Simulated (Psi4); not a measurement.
**P2H2 (SMILES [H]/P=P/[H]): CCSD/3-21G (sweep point 2)**

What is the energy change on altering one bond length of P2H2 at CCSD/3-21G (sweep point 2)? 

The calculation is run with Psi4 1.11.

**1. Starting point**

P2H2 has 4 atoms, charge 0, and is taken as a singlet. SMILES: `[H]/P=P/[H]`. The coordinates come from a GFN2-xTB relaxation.

Bond lengths: P1–P2 2.016 Å, P1–H3 1.403 Å, P2–H4 1.403 Å. Angles: P1–P2–H4 94.8°, P2–P1–H3 94.8°.

**2. A single-point energy at CCSD/3-21G (sweep point 2)**

Input file job.inp:

```
memory 1600 MB

molecule molecule1 {
  P     -0.024370    -1.003630     0.088350
  P      0.024420     1.003540    -0.088260
  H      1.037260    -1.067570     1.003320
  H     -1.037310     1.067660    -1.003410
  symmetry c1
}

set basis 3-21G
set reference rhf
set puream true
set scf_type pk
set num_frozen_docc 10

E = energy("ccsd")
print_variables()
```

Launch:

```bash
$ psi4 -n 1 job.inp job.out
```

job.out:

```text
[...]
  Running in c1 symmetry.
[...]
  Nuclear repulsion =   76.759456495580409
[...]
  Multiplicity = 1
[...]
  Nalpha       = 16
  Nbeta        = 16
[...]
    Number of basis functions: 30
[...]
   @RHF iter   1:  -679.08231984606175   -3.67228e-01   4.22664e-03 DIIS/ADIIS
[...]
   @RHF iter   9:  -679.09879195676001   -9.54969e-12   7.57584e-09 DIIS
[...]
    Orbital Energies [Eh]
    ---------------------
    Doubly Occupied:
       1A    -79.412104     2A    -79.411688     3A     -7.488104
       4A     -7.486726     5A     -5.371405     6A     -5.371109
       7A     -5.368594     8A     -5.368352     9A     -5.368016
      10A     -5.367766    11A     -0.957536    12A     -0.743973
      13A     -0.497782    14A     -0.496805    15A     -0.368728
      16A     -0.364608
[...]
  @RHF Final Energy:  -679.09879195676001
   => Energetics <=
    Nuclear Repulsion Energy =             76.7594564955804088
    One-Electron Energy =               -1092.8299023787519673
    Two-Electron Energy =                 336.9716539264115909
    Total Energy =                       -679.0987919567600102
[...]
 Multipole Moments:
 ------------------------------------------------------------------------------------
     Multipole            Electronic (a.u.)      Nuclear  (a.u.)        Total (a.u.)
 ------------------------------------------------------------------------------------
 L = 1.  Multiply by 2.5417464519 to convert [e a0] to [Debye]
 Dipole X            :          0.0001373           -0.0000937            0.0000436
 Dipole Y            :         -0.0002001            0.0001686           -0.0000314
 Dipole Z            :          0.0002125           -0.0001686            0.0000439
 Magnitude           :                                                    0.0000694
[...]
      * MP2 total energy                      = -679.226736074787141
[...]
      * CCSD total energy                     = -679.249675323508086
[...]
```

Run time: 1.2 s. Hardware: 1 thread of Intel Xeon 6975P-C (Granite Rapids), shared host; peak memory 0.19 GiB.

**3. The distorted shape**

Input file job.dat:

```
memory 1600 MB

molecule {
  0 1
  P     -0.873643    -0.952480    -0.643599
  P     -0.824853     1.054690    -0.820209
  H      1.037260    -1.067570     1.003320
  H     -1.886583     1.118810    -1.735359
  symmetry c1
}

set {
  puream true
  scf_type pk
  num_frozen_docc 10
}

E = energy('ccsd/3-21G')
print_variables()
```

Launch:

```bash
$ psi4 -n 1 job.dat job.out
```

job.out:

```text
[...]
  Running in c1 symmetry.
[...]
  Nuclear repulsion =   73.463398368637996
[...]
  Multiplicity = 1
[...]
  Nalpha       = 16
  Nbeta        = 16
[...]
    Number of basis functions: 30
[...]
   @RHF iter   1:  -678.95114132257879   -5.68442e-01   4.16978e-03 ADIIS/DIIS
[...]
   @RHF iter  12:  -678.97452639119081   -7.95808e-13   2.92106e-09 DIIS
[...]
    Orbital Energies [Eh]
    ---------------------
    Doubly Occupied:
       1A    -79.461152     2A    -79.423073     3A     -7.525960
       4A     -7.498858     5A     -5.409107     6A     -5.406247
       7A     -5.405739     8A     -5.382472     9A     -5.379832
      10A     -5.379106    11A     -0.954211    12A     -0.700284
      13A     -0.505117    14A     -0.411843    15A     -0.377960
      16A     -0.331110
[...]
  @RHF Final Energy:  -678.97452639119081
   => Energetics <=
    Nuclear Repulsion Energy =             73.4633983686379963
    One-Electron Energy =               -1085.7717062229912699
    Two-Electron Energy =                 333.3337814631624383
    Total Energy =                       -678.9745263911909205
[...]
 Multipole Moments:
 ------------------------------------------------------------------------------------
     Multipole            Electronic (a.u.)      Nuclear  (a.u.)        Total (a.u.)
 ------------------------------------------------------------------------------------
 L = 1.  Multiply by 2.5417464519 to convert [e a0] to [Debye]
 Dipole X            :         -1.2223216            0.7956082           -0.4267134
 Dipole Y            :          0.1932108           -0.0477549            0.1454559
 Dipole Z            :         -1.0664106            0.6856099           -0.3808007
 Magnitude           :                                                    0.5901279
[...]
      * MP2 total energy                      = -679.128840160452341
[...]
      * CCSD total energy                     = -679.171561542592144
[...]
```

Run time: 1.3 s. Hardware: 1 thread of Intel Xeon 6975P-C (Granite Rapids), shared host; peak memory 0.19 GiB.

**4. What came out**

At CCSD/3-21G (sweep point 2), 10 core orbitals frozen:

| quantity | value |
| --- | --- |
| first shape: total energy | -679.24968 Eh |
| first shape: HOMO energy (Hartree–Fock orbitals) | -9.92 eV |
| first shape: LUMO energy (Hartree–Fock orbitals) | -0.10 eV |
| first shape: HOMO–LUMO gap (Hartree–Fock orbitals) | 9.82 eV |
| first shape: correlation energy (10 core orbitals frozen) | -150.9 mEh |
| first shape: T1 diagnostic | 0.011 |
| distorted shape: total energy | -679.17156 Eh |
| distorted shape: HOMO energy (Hartree–Fock orbitals) | -9.01 eV |
| distorted shape: LUMO energy (Hartree–Fock orbitals) | -0.32 eV |
| distorted shape: HOMO–LUMO gap (Hartree–Fock orbitals) | 8.69 eV |
| distorted shape: correlation energy (10 core orbitals frozen) | -197.0 mEh |
| distorted shape: T1 diagnostic | 0.021 |
| energy change with the P1–H3 bond stretched from 1.403 to 2.525 Å | 2.126 eV |

In words: One bond (distorted shape) is far stretched, which a spin-restricted single reference describes badly; a broken-symmetry solution may lie lower. With the P1–H3 bond stretched from 1.403 to 2.525 Å the energy rises by 2.13 eV (49 kcal/mol). The first shape isn't relaxed at this level, so the change isn't measured from a minimum. A restricted reference can't describe the breaking bond well at this length. The T1 diagnostic (distorted shape) of 0.021 is above the customary mark for such species, so a single reference may not serve.
